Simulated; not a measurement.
**RPA@PBE0/def2-TZVPPD run of HBS (hydrogen boron sulfide)**

Aim: the energy change on altering one bond length of HBS (hydrogen boron sulfide) at RPA@PBE0/def2-TZVPPD, from 2 runs. 

The calculation is run with an electronic-structure code.

56 further runs of the same task are left out: 3 that didn't finish, 53 set aside as unsound or not needed.

## (1) Starting point

The species is HBS (3 atoms), meant as a singlet with charge 0. As SMILES, `B=S`. The coordinates come from a PBE0-D4/def2-TZVP relaxation.

Bond lengths: B1–S2 1.598 Å, B1–H3 1.175 Å. Angles: S2–B1–H3 180.0°.

## (2) A single-point energy at RPA@PBE0/def2-TZVPPD

Input file in.yaml:

```yaml
crystal:
  periodic: [false, false, false]
  atoms:
    - {symbol: B, position_ang: [-0.038660, -0.014560, 0.134750]}
    - {symbol: S, position_ang: [0.399170, 0.147640, -1.393290]}
    - {symbol: H, position_ang: [-0.360510, -0.133080, 1.258530]}
basis:
  gaussian: {orbitals: def2-TZVPPD.json}
correlation: {method: rpa, frozen_orbitals: {B: 1, H: 0, S: 5}}
hamiltonian: {xc: pbe0}
accuracy: high
```

The basis set def2-TZVPPD is read from a file made from the Basis Set Exchange's data (not shown).

The run is started by

```console
dft run in.yaml --threads 1 --pin off --max-ram 3480MiB --events-out events.jsonl --progress --plain --runs-dir runs
```

Log:

```text
Warning: RAYON_NUM_THREADS=1 ignored (pool sized by the plan → 1); use --threads N
Functional definition: PBE0
  name "PBE0"
  parameter a = 0.25
  parameter kappa = 0.804
  parameter beta = 0.06672455060314922
  exchange = (1 - a)*pbe_x(kappa = kappa, mu = beta*pi^2/3) + a*exact_x
  correlation = pbe_c(beta = beta)
1398 factors; integrals over basis functions are off by at most 4.0e-9 eV
mean field evaluation 1: about -11522.7125 eV, gradient 2.0e1 eV
mean field evaluation 2: about -11522.7114 eV, gradient 2.0e1 eV
mean field evaluation 4: about -11523.6360 eV, gradient 7.3e0 eV
mean field evaluation 8: about -11523.7875 eV, gradient 3.1e-2 eV
mean field evaluation 16: about -11523.7875 eV, gradient 3.6e-7 eV
mean field -11523.78754362 eV, -423.4913811243 hartree, gradient 2.8e-8 eV, S^2 0.000000; 0 other end points of the search recorded, 0 dependent functions left out
6 core orbitals not correlated: weight in the atoms' cores, before any rotation towards them, 1.000 or more for the frozen orbitals, at most 0.000 for the correlated occupied ones
reference -11505.50642294 eV, -422.8195623306 hartree; 5, 5 occupied and 94, 94 virtual orbitals, 1398 factors
Total energy: -11516.62940209 eV, -423.2283242750 hartree
```

Wall time 6.6 s (1 thread of Arm Neoverse V1, shared host); peak memory 0.23 GiB.

## (3) The distorted shape, same level

Input file run.yaml:

```yaml
crystal:
  periodic: [false, false, false]
  atoms:
    - {symbol: B, position_ang: [0.009618, 0.003218, -0.033820]}
    - {symbol: S, position_ang: [0.447448, 0.165418, -1.561860]}
    - {symbol: H, position_ang: [-0.360510, -0.133080, 1.258530]}
basis:
  gaussian:
    orbitals: def2-TZVPPD.json
correlation:
  method: rpa
  frozen_orbitals: {B: 1, H: 0, S: 5}
hamiltonian:
  xc: pbe0
accuracy: high
```

The basis set def2-TZVPPD is read from a file made from the Basis Set Exchange's data (not shown).

The run is started by

```console
dft run run.yaml --threads 1 --pin off --max-ram 3480MiB --events-out events.jsonl --progress --plain --runs-dir runs
```

Log, shortened:

```text
Warning: RAYON_NUM_THREADS=1 ignored (pool sized by the plan → 1); use --threads N
[... 2 set-up lines as earlier in the session ...]
[...]
1409 factors; integrals over basis functions are off by at most 3.7e-9 eV
[...]
mean field -11523.47048373 eV, -423.4797293881 hartree, gradient 4.4e-8 eV, S^2 0.000000; 0 other end points of the search recorded, 0 dependent functions left out
6 core orbitals not correlated: weight in the atoms' cores, before any rotation towards them, 1.000 or more for the frozen orbitals, at most 0.000 for the correlated occupied ones
reference -11505.13212037 eV, -422.8058069650 hartree; 5, 5 occupied and 94, 94 virtual orbitals, 1409 factors
Total energy: -11516.30190524 eV, -423.2162889878 hartree
```

Wall time 6.3 s (1 thread of Arm Neoverse V1, shared host); peak memory 0.24 GiB.

## (4) Outcome

At RPA@PBE0/def2-TZVPPD, 6 core orbitals frozen:

| quantity | value |
| --- | --- |
| first shape: total energy | -423.22832 Eh |
| first shape: RPA correlation energy (valence) | -408.8 mEh |
| distorted shape: total energy | -423.21629 Eh |
| distorted shape: RPA correlation energy (valence) | -410.5 mEh |
| energy change with the B1–H3 bond stretched from 1.175 to 1.351 Å | 0.327 eV |

What this shows: With the B1–H3 bond stretched from 1.175 to 1.351 Å the energy rises by 0.33 eV (7.6 kcal/mol). The first shape isn't relaxed at this level, so the change isn't measured from a minimum.
